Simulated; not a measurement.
**triplet SiH3F at 6 levels**

Wanted: a comparison of 6 runs (UHF/STO-3G, UB2PLYP/STO-3G, UB3LYP/STO-3G, UBLYP/STO-3G, UPBE/STO-3G, UCCSDT/STO-3G) of triplet SiH3F. 

The calculation is run with an electronic-structure code.

57 further runs of the same task are left out: 2 that didn't finish, 55 set aside as unsound or not needed.

## (1) The system as given

SiH3F: 5 atoms, total charge 0, spin state triplet. SMILES of the parent species: `F[SiH3]`. The shape is that of a PBE0-D4/def2-TZVP optimisation. That shape belongs to the parent species and isn't relaxed for this state.

Bond lengths: F1–Si2 1.600 Å, Si2–H3 1.482 Å, Si2–H4 1.482 Å, Si2–H5 1.482 Å. Angles: F1–Si2–H3 108.3°, F1–Si2–H4 108.3°, F1–Si2–H5 108.3°, H3–Si2–H4 110.6°, H3–Si2–H5 110.6°, H4–Si2–H5 110.6°.

## (2) The energy at UHF/STO-3G (run 1)

The input, in.yaml:

```yaml
crystal:
  periodic: [false, false, false]
  atoms:
    - {symbol: F, position_ang: [-1.274600, 0.162800, 0.858000]}
    - {symbol: Si, position_ang: [0.043300, -0.019300, -0.030700]}
    - {symbol: H, position_ang: [-0.367800, -0.192600, -1.443700]}
    - {symbol: H, position_ang: [0.768600, -1.217900, 0.451600]}
    - {symbol: H, position_ang: [0.880500, 1.193400, 0.123400]}
basis:
  gaussian: {orbitals: STO-3G}
magnetization: {spin_polarized: true, initial_magnetization: 2}
hamiltonian: {xc: hf}
accuracy: high
```

On the command line:

```sh
$ dft run in.yaml --threads 1 --pin off --max-ram 2610MiB --events-out events.jsonl --progress --plain --runs-dir runs
```

The log of the run:

```text
Warning: RAYON_NUM_THREADS=1 ignored (pool sized by the plan → 1); use --threads N
Functional definition: HF
  name "HF"
  exchange = exact_x
  correlation = 0
291 factors; integrals over basis functions are off by at most 3.3e-8 eV
mean field evaluation 1: about -10472.3836 eV, gradient 1.1e1 eV
mean field evaluation 2: about -10472.5058 eV, gradient 1.1e1 eV
mean field evaluation 4: about -10475.1465 eV, gradient 4.9e0 eV
mean field evaluation 8: about -10476.9001 eV, gradient 3.4e-1 eV
mean field evaluation 16: about -10476.8951 eV, gradient 5.3e-2 eV
mean field evaluation 32: about -10476.8952 eV, gradient 1.6e-5 eV
mean field evaluation 64: about -10476.8952 eV, gradient 2.9e-3 eV
mean field evaluation 96: about -10476.8952 eV, gradient 1.3e-2 eV
mean field evaluation 128: about -10476.8953 eV, gradient 3.6e-2 eV
mean field evaluation 160: about -10473.1771 eV, gradient 1.7e0 eV
mean field evaluation 192: about -10476.8952 eV, gradient 6.4e-5 eV
mean field evaluation 224: about -10476.8952 eV, gradient 3.6e-4 eV
mean field evaluation 256: about -10476.8952 eV, gradient 3.2e-3 eV
mean field -10476.89522066 eV, -385.0187978646 hartree, gradient 2.4e-8 eV, S^2 2.001638; 7 other end points of the search recorded, 0 dependent functions left out
reference -10476.89522066 eV, -385.0187978646 hartree; 14, 12 occupied and 3, 5 virtual orbitals, 291 factors
Total energy: -10476.89522066 eV, -385.0187978646 hartree
```

It took 0.68 s on 1 thread of Intel Xeon Platinum 8259CL at 2.50GHz (Skylake/Cascade Lake), shared host.

## (3) The energy at UB2PLYP/STO-3G (run 2)

The input, input.yaml:

```yaml
crystal:
  periodic: [false, false, false]
  atoms:
    - {symbol: F, position_ang: [-1.274600, 0.162800, 0.858000]}
    - {symbol: Si, position_ang: [0.043300, -0.019300, -0.030700]}
    - {symbol: H, position_ang: [-0.367800, -0.192600, -1.443700]}
    - {symbol: H, position_ang: [0.768600, -1.217900, 0.451600]}
    - {symbol: H, position_ang: [0.880500, 1.193400, 0.123400]}
basis:
  gaussian:
    orbitals: STO-3G
magnetization:
  spin_polarized: true
  initial_magnetization: 2
hamiltonian:
  xc: {name: B2PLYP}
correlation:
  frozen_orbitals: {F: 1, H: 0, Si: 5}
accuracy: high
```

On the command line:

```sh
$ dft run input.yaml --threads 1 --pin off --max-ram 2610MiB --events-out events.jsonl --progress --plain --runs-dir runs
```

The log of the run:

```text
Warning: RAYON_NUM_THREADS=1 ignored (pool sized by the plan → 1); use --threads N
Functional definition: B2PLYP
  name "B2PLYP"
  parameter a = 0.53
  parameter c = 0.27
  exchange = (1 - a)*b88_x + a*exact_x
  correlation = (1 - c)*lyp_c + c*(mp2_os + mp2_ss)
291 factors; integrals over basis functions are off by at most 3.3e-8 eV
mean field evaluation 1: about -10492.4976 eV, gradient 7.6e0 eV
mean field evaluation 2: about -10492.5572 eV, gradient 7.6e0 eV
mean field evaluation 4: about -10493.8139 eV, gradient 2.1e0 eV
mean field evaluation 8: about -10494.3173 eV, gradient 7.8e-2 eV
mean field evaluation 16: about -10494.3034 eV, gradient 5.4e-4 eV
mean field evaluation 32: about -10494.3036 eV, gradient 1.9e-5 eV
mean field evaluation 64: about -10494.3036 eV, gradient 2.4e-3 eV
mean field -10494.30359700 eV, -385.6585438953 hartree, gradient 2.6e-8 eV, S^2 2.001226; 4 other end points of the search recorded, 0 dependent functions left out
6 core orbitals not correlated: weight in the atoms' cores, before any rotation towards them, 1.000 or more for the frozen orbitals, at most 0.000 for the correlated occupied ones
reference -10494.30361182 eV, -385.6585444400 hartree; 8, 6 occupied and 3, 5 virtual orbitals, 291 factors
second order -1.44914059 eV of doubles, -0.00000000 eV of singles
Total energy: -10494.69487978 eV, -385.6729232723 hartree
```

It took 34 s on 1 thread of Intel Xeon Platinum 8259CL at 2.50GHz (Skylake/Cascade Lake), shared host; peak memory 0.15 GiB.

Runs 3 to 5 aren't shown in full; the table further down has their settings and results.

## (4) The energy at UCCSDT/STO-3G (run 6)

The input, job.yaml:

```yaml
crystal:
  periodic: [false, false, false]
  atoms:
    - {symbol: F, position_ang: [-1.274600, 0.162800, 0.858000]}
    - {symbol: Si, position_ang: [0.043300, -0.019300, -0.030700]}
    - {symbol: H, position_ang: [-0.367800, -0.192600, -1.443700]}
    - {symbol: H, position_ang: [0.768600, -1.217900, 0.451600]}
    - {symbol: H, position_ang: [0.880500, 1.193400, 0.123400]}
basis:
  gaussian:
    orbitals: STO-3G
magnetization:
  spin_polarized: true
  initial_magnetization: 2
correlation:
  method: ccsdt
  frozen_orbitals: {F: 1, H: 0, Si: 5}
accuracy: high
scf:
  omitted_lower_state_checks: [cluster_reference, increment]
```

On the command line:

```sh
$ dft run job.yaml --threads 1 --pin off --max-ram 2610MiB --events-out events.jsonl --progress --plain --runs-dir runs
```

The log of the run:

```text
Warning: RAYON_NUM_THREADS=1 ignored (pool sized by the plan → 1); use --threads N
[... 16 lines left out ...]
6 core orbitals not correlated: weight in the atoms' cores, before any rotation towards them, 1.000 or more for the frozen orbitals, at most 0.000 for the correlated occupied ones
[... 85 lines left out ...]
Total energy: -10478.57087775 eV, -385.0803771269 hartree
Checks for a lower state left out: cluster_reference, increment
```

It took 1.8 s on 1 thread of Intel Xeon Platinum 8259CL at 2.50GHz (Skylake/Cascade Lake), shared host.

## (5) All runs side by side

```
run           level  frozen core orbitals  energy (Eh)   ⟨S²⟩  wall time
  1      UHF/STO-3G                     –  -385.018798  2.002     0.68 s
  2  UB2PLYP/STO-3G                     6  -385.672923  2.001       34 s
  3   UB3LYP/STO-3G                     –  -385.939914  2.002      9.3 s
  4    UBLYP/STO-3G                     –  -385.873545  2.002      8.4 s
  5     UPBE/STO-3G                     –  -385.677586  2.001      9.6 s
  6   UCCSDT/STO-3G                     6  -385.080377  2.002      1.8 s
```

## (6) Outcome

| quantity | value |
| --- | --- |
| run 6: total energy | -385.08038 Eh |
| run 6: correlation energy (6 core orbitals frozen) | -61.6 mEh |
| run 6: ⟨S²⟩ of the reference determinant | 2.002 |
| run 6: T1 diagnostic | 0.018 |

**Reading.** Totals of different functionals can't be ranked against each other. In runs 1, 2, 3, 4, 5, 6 the basis is minimal, so the values are rough. All runs together took 64 s, the longest 34 s.
